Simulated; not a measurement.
# C₆H₆: energies up the ladder, part 2 of 2

The task, for C₆H₆: energies up the ladder.

Gaussian bases. Earlier steps stand in the parts before.

### 5 Single point, PBE-D4/def2-TZVPPD

input.yaml reads:

```yaml
crystal:
  periodic: [false, false, false]
  atoms:
    - { symbol: C, position_ang: [-0.67600628, -1.18731455, 0.24283071] }
    - { symbol: C, position_ang: [0.71143753, -1.16871014, 0.23162898] }
    - { symbol: C, position_ang: [1.38744915, 0.01864314, -0.01058216] }
    - { symbol: C, position_ang: [0.67601296, 1.18733442, -0.24186353] }
    - { symbol: C, position_ang: [-0.71143091, 1.16873091, -0.23065722] }
    - { symbol: C, position_ang: [-1.38744137, -0.01858029, 0.01176311] }
    - { symbol: H, position_ang: [-1.20388325, -2.11447295, 0.43203501] }
    - { symbol: H, position_ang: [1.2669737, -2.08133696, 0.4120914] }
    - { symbol: H, position_ang: [2.47086274, 0.0331345, -0.01951905] }
    - { symbol: H, position_ang: [1.2038885, 2.11448046, -0.43113235] }
    - { symbol: H, position_ang: [-1.26696632, 2.08134438, -0.41118942] }
    - { symbol: H, position_ang: [-2.47085647, -0.03313289, 0.0204045] }
basis:
  gaussian: { orbitals: def2-TZVPPD.json }
hamiltonian:
  xc: pbe
  dispersion: d4
```

Run with:

```console
> dft run input.yaml --threads 4 --pin off --max-ram 10240MiB --backend cpu --events-out ev --progress --plain --runs-dir out
```

Standard output:

```text
Warning: RAYON_NUM_THREADS=4 ignored (pool sized by the plan → 4); use --threads N
Engine: dft, x86_64-unknown-linux-gnu
Functional definition: PBE
  parameter kappa = 0.804
  parameter beta = 0.06672455060314922
  exchange = pbe_x(kappa = kappa, mu = beta*pi^2/3)
  correlation = pbe_c(beta = beta)
1398 factors; their error is unknown
mean field evaluation 1: about -6298.7914 eV, gradient 7.6e1 eV
mean field evaluation 2: about -6269.8081 eV, gradient 1.3e2 eV
mean field evaluation 4: about -6313.6589 eV, gradient 3.4e0 eV
mean field evaluation 8: about -6313.6256 eV, gradient 7.9e-1 eV
mean field evaluation 16: about -6313.6264 eV, gradient 1.0e-4 eV
mean field -6313.62644418 eV, -232.0214922937 hartree, gradient 8.1e-6 eV, S^2 0.000000; 0 other end points of the search recorded, 0 dependent functions left out
reference -6313.62649062 eV, -232.0214940006 hartree; 21, 21 occupied and 303, 303 virtual orbitals, 1398 factors
Total energy: -6313.92074958 eV, -232.0323078177 hartree
```

Wall time 6.8 s (4 threads of AMD EPYC (Zen 3), shared host); peak memory 0.38 GiB.

### 6 Single point, r2SCAN-D4/def2-TZVPPD

Changes to input.yaml since step 5:

```diff
@@ -18,3 +18,3 @@
 hamiltonian:
-  xc: pbe
+  xc: r2scan
   dispersion: d4
```

Run with:

```console
> dft run input.yaml --threads 4 --pin off --max-ram 10240MiB --backend cpu --events-out ev --progress --plain --runs-dir out
```

Standard output:

```text
Warning: RAYON_NUM_THREADS=4 ignored (pool sized by the plan → 4); use --threads N
[... 1 set-up line as earlier in the session ...]
Functional definition: r2SCAN
  parameter k0 = 0.174
  parameter k1 = 0.065
  parameter a1 = 4.9479
  exchange = r2scan_x(k0 = k0, k1 = k1, a1 = a1)
  correlation = r2scan_c
1398 factors; their error is unknown
mean field evaluation 1: about -6306.1638 eV, gradient 7.0e1 eV
mean field evaluation 2: about -6294.5804 eV, gradient 9.8e1 eV
mean field evaluation 4: about -6318.3137 eV, gradient 1.7e0 eV
mean field evaluation 8: about -6318.2721 eV, gradient 8.2e-1 eV
mean field evaluation 16: about -6318.2730 eV, gradient 2.0e-5 eV
mean field -6318.27303985 eV, -232.1922515351 hartree, gradient 2.0e-5 eV, S^2 0.000000; 0 other end points of the search recorded, 0 dependent functions left out
reference -6318.27305305 eV, -232.1922520205 hartree; 21, 21 occupied and 303, 303 virtual orbitals, 1398 factors
Total energy: -6318.34528664 eV, -232.1949065559 hartree
```

Run time: 11 s. Hardware: 4 threads of AMD EPYC (Zen 3), shared host; peak memory 0.41 GiB.

### 7 Single point, B3LYP-D4/def2-TZVPPD

Changes to input.yaml since step 6:

```diff
@@ -18,3 +18,3 @@
 hamiltonian:
-  xc: r2scan
+  xc: { name: B3LYP }
   dispersion: d4
```

Run with:

```console
> dft run input.yaml --threads 4 --pin off --max-ram 10240MiB --backend cpu --events-out ev --progress --plain --runs-dir out
```

Standard output:

```text
Warning: RAYON_NUM_THREADS=4 ignored (pool sized by the plan → 4); use --threads N
[... 1 set-up line as earlier in the session ...]
Functional definition: B3LYP
  parameter a0 = 0.2
  parameter ax = 0.72
  parameter ac = 0.81
  exchange = (1 - a0 - ax)*slater_x + ax*b88_x + a0*exact_x
  correlation = (1 - ac)*vwn_rpa_c + ac*lyp_c
1398 factors; their error is unknown
mean field evaluation 1: about -6311.1134 eV, gradient 6.7e1 eV
mean field evaluation 2: about -6302.3743 eV, gradient 8.9e1 eV
mean field evaluation 4: about -6322.3259 eV, gradient 1.5e0 eV
mean field evaluation 8: about -6322.3042 eV, gradient 7.6e-1 eV
mean field evaluation 16: about -6322.3050 eV, gradient 1.8e-5 eV
mean field -6322.30503580 eV, -232.3404246533 hartree, gradient 1.9e-5 eV, S^2 0.000000; 0 other end points of the search recorded, 0 dependent functions left out
reference -6322.30531609 eV, -232.3404349540 hartree; 21, 21 occupied and 303, 303 virtual orbitals, 1398 factors
Total energy: -6322.77842158 eV, -232.3578212601 hartree
```

Wall time 10 s (4 threads of AMD EPYC (Zen 3), shared host); peak memory 0.62 GiB.

### 8 Single point, wB97M-V/def2-TZVPPD

Changes to input.yaml since step 7:

```diff
@@ -18,3 +18,2 @@
 hamiltonian:
-  xc: { name: B3LYP }
-  dispersion: d4
+  xc: { name: wB97M-V }
```

Run with:

```console
> dft run input.yaml --threads 4 --pin off --max-ram 10240MiB --backend cpu --events-out ev --progress --plain --runs-dir out
```

Standard output, shortened:

```text
Warning: RAYON_NUM_THREADS=4 ignored (pool sized by the plan → 4); use --threads N
[...]
Functional definition: wB97M-V
[...]
  gx(w, u) = 1 - cx + cx01*u + cx10*w
  gss(w, u) = css00 + css04*u^4 + css10*w + css20*w^2 + css43*w^4*u^3
  gos(w, u) = cos00 + cos10*w + (cos20 + cos21*u)*w^2 + (cos60 + cos61*u)*w^6
[...]
      + integral(e_c_pw_mod_opposite_spin*gos(b97_w_opposite, b97_u_opposite)) + vv10(b, c)
1398 factors; their error is unknown
435 factors; integrals over basis functions are off by at most 1.7e-5 eV
[...]
mean field -6319.29065853 eV, -232.2296483321 hartree, gradient 1.4e-5 eV, S^2 0.000000; 0 other end points of the search recorded, 0 dependent functions left out
reference -6319.29071603 eV, -232.2296504451 hartree; 21, 21 occupied and 303, 303 virtual orbitals, 1398 factors
Total energy: -6319.29071603 eV, -232.2296504451 hartree
```

Wall time 23 s (4 threads of AMD EPYC (Zen 3), shared host); peak memory 0.91 GiB.

### 9 Single point, B2PLYP/def2-TZVPPD

Changes to input.yaml since step 8:

```diff
@@ -18,2 +18,2 @@
 hamiltonian:
-  xc: { name: wB97M-V }
+  xc: { name: B2PLYP }
```

Run with:

```console
> dft run input.yaml --threads 4 --pin off --max-ram 10240MiB --backend cpu --events-out ev --progress --plain --runs-dir out
```

Standard output, shortened:

```text
Warning: RAYON_NUM_THREADS=4 ignored (pool sized by the plan → 4); use --threads N
[...]
Functional definition: B2PLYP
[...]
1908 factors; integrals over basis functions are off by at most 1.1e-3 eV
[...]
mean field -6307.91782983 eV, -231.8117045859 hartree, gradient 2.6e-6 eV, S^2 0.000000; 0 other end points of the search recorded, 0 dependent functions left out
6 core orbitals not correlated: weight in the atoms' cores, before any rotation towards them, 1.000 or more for the frozen orbitals, at most 0.000 for the correlated occupied ones
reference -6307.91799536 eV, -231.8117106690 hartree; 15, 15 occupied and 303, 303 virtual orbitals, 1908 factors
second order -31.45031473 eV of doubles, -0.00000000 eV of singles
Total energy: -6316.40958034 eV, -232.1237706612 hartree
```

It took 27 s on 4 threads of AMD EPYC (Zen 3), shared host; peak memory 1 GiB.

### 10 Single point, LDA/def2-TZVPPD

Changes to input.yaml since step 9:

```diff
@@ -18,2 +18,2 @@
 hamiltonian:
-  xc: { name: B2PLYP }
+  xc: lda
```

Run with:

```console
> dft run input.yaml --threads 4 --pin off --max-ram 10240MiB --backend cpu --events-out ev --progress --plain --runs-dir out
```

Standard output:

```text
Warning: RAYON_NUM_THREADS=4 ignored (pool sized by the plan → 4); use --threads N
[... 1 set-up line as earlier in the session ...]
Functional definition: SPW92
  exchange = slater_x
  correlation = pw_c
1398 factors; their error is unknown
mean field evaluation 1: about -6247.1672 eV, gradient 8.0e1 eV
mean field evaluation 2: about -6214.9241 eV, gradient 1.4e2 eV
mean field evaluation 4: about -6263.3515 eV, gradient 3.8e0 eV
mean field evaluation 8: about -6263.3291 eV, gradient 7.6e-2 eV
mean field evaluation 16: about -6263.3292 eV, gradient 3.1e-5 eV
mean field -6263.32916005 eV, -230.1731011948 hartree, gradient 3.1e-5 eV, S^2 0.000000; 0 other end points of the search recorded, 0 dependent functions left out
reference -6263.32920652 eV, -230.1731029025 hartree; 21, 21 occupied and 303, 303 virtual orbitals, 1398 factors
Total energy: -6263.32920652 eV, -230.1731029025 hartree
```

It took 4.7 s on 4 threads of AMD EPYC (Zen 3), shared host; peak memory 0.37 GiB.

### 11 Single point, PBE0-D4/def2-SVPD

Changes to input.yaml since step 10:

```diff
@@ -16,4 +16,5 @@
 basis:
-  gaussian: { orbitals: def2-TZVPPD.json }
+  gaussian: { orbitals: def2-SVPD }
 hamiltonian:
-  xc: lda
+  xc: pbe0
+  dispersion: d4
```

Run with:

```console
> dft run input.yaml --threads 4 --pin off --max-ram 10240MiB --backend cpu --events-out ev --progress --plain --runs-dir out
```

Standard output:

```text
Warning: RAYON_NUM_THREADS=4 ignored (pool sized by the plan → 4); use --threads N
[... 2 set-up lines as earlier in the session ...]
  parameter a = 0.25
[... 2 set-up lines as earlier in the session ...]
  exchange = (1 - a)*pbe_x(kappa = kappa, mu = beta*pi^2/3) + a*exact_x
[... 1 set-up line as earlier in the session ...]
1398 factors; their error is unknown
mean field evaluation 1: about -6301.6547 eV, gradient 4.8e1 eV
mean field evaluation 2: about -6300.3325 eV, gradient 5.4e1 eV
mean field evaluation 4: about -6307.8998 eV, gradient 5.0e-1 eV
mean field evaluation 8: about -6307.8369 eV, gradient 3.0e-3 eV
a density is far from that of the atoms, so the factors are made again for it
1713 factors; integrals over basis functions are off by at most 8.7e-4 eV
mean field evaluation 16: about -6307.8370 eV, gradient 2.2e-3 eV
mean field -6307.83702416 eV, -231.8087350323 hartree, gradient 2.3e-5 eV, S^2 0.000000; 0 other end points of the search recorded, 0 dependent functions left out
reference -6307.83705389 eV, -231.8087361249 hartree; 21, 21 occupied and 147, 147 virtual orbitals, 1713 factors
Total energy: -6308.08235700 eV, -231.8177508479 hartree
```

Run time: 10 s. Hardware: 4 threads of AMD EPYC (Zen 3), shared host; peak memory 0.48 GiB.

### 12 Single point, PBE-D4/def2-SVPD

Changes to input.yaml since step 11:

```diff
@@ -18,3 +18,3 @@
 hamiltonian:
-  xc: pbe0
+  xc: pbe
   dispersion: d4
```

Run with:

```console
> dft run input.yaml --threads 4 --pin off --max-ram 10240MiB --backend cpu --events-out ev --progress --plain --runs-dir out
```

Standard output, shortened:

```text
Warning: RAYON_NUM_THREADS=4 ignored (pool sized by the plan → 4); use --threads N
[... 6 set-up lines as earlier in the session ...]
1398 factors; their error is unknown
mean field evaluation 1: about -6296.4938 eV, gradient 6.2e1 eV
mean field evaluation 2: about -6281.5005 eV, gradient 9.9e1 eV
mean field evaluation 4: about -6307.1911 eV, gradient 1.7e0 eV
mean field evaluation 8: about -6307.1927 eV, gradient 1.2e-2 eV
mean field evaluation 16: about -6307.0870 eV, gradient 4.8e-5 eV
a density is far from that of the atoms, so the factors are made again for it
1719 factors; integrals over basis functions are off by at most 8.7e-4 eV
mean field -6307.08699428 eV, -231.7811719429 hartree, gradient 3.1e-6 eV, S^2 0.000000; 0 other end points of the search recorded, 0 dependent functions left out
reference -6307.08703651 eV, -231.7811734945 hartree; 21, 21 occupied and 147, 147 virtual orbitals, 1719 factors
Total energy: -6307.38129546 eV, -231.7919873115 hartree
```

Wall time 8 s (4 threads of AMD EPYC (Zen 3), shared host); peak memory 0.4 GiB.

### 13 Geometries side by side

```tsv
level	C1–C2 (Å)	C1–C6 (Å)	C2–C3 (Å)	rotational constants (MHz)	dipole (D)	highest frequency (cm⁻¹)	CPU time
PBE0-D4/def2-TZVPPD	1.3876	1.3876	1.3876	5757.3, 5757.3, 2878.7	0.00	3217	4.5 min
```

Constants are for the commonest isotopes at the equilibrium geometry; times are CPU times of the relaxations.

### 14 Total energies

```tsv
level	energy (eV)	CPU time
PBE-D4/def2-TZVPPD	-6313.9207	22 s
r2SCAN-D4/def2-TZVPPD	-6318.3453	37 s
B3LYP-D4/def2-TZVPPD	-6322.7784	35 s
wB97M-V/def2-TZVPPD	-6319.2907	80 s
B2PLYP/def2-TZVPPD	-6316.4096	93 s
LDA/def2-TZVPPD	-6263.3292	12 s
PBE0-D4/def2-SVPD	-6308.0824	28 s
PBE-D4/def2-SVPD	-6307.3813	25 s
```

### 15 Results

What follows sums up all 2 parts.

| quantity | value |
| --- | --- |
| C1–C2 at PBE0-D4/def2-TZVPPD | 1.388 Å |
| C1–C6 at PBE0-D4/def2-TZVPPD | 1.388 Å |
| C2–C3 at PBE0-D4/def2-TZVPPD | 1.388 Å |
| frequencies at PBE0-D4/def2-TZVPPD | 412 to 3217 cm⁻¹ |
| energy at PBE-D4/def2-SVPD | -6307.381 eV |

In words: No mode is imaginary, so the geometry is a minimum. These totals serve in differences with atoms or fragments at the same level; alone they don't rank the methods.
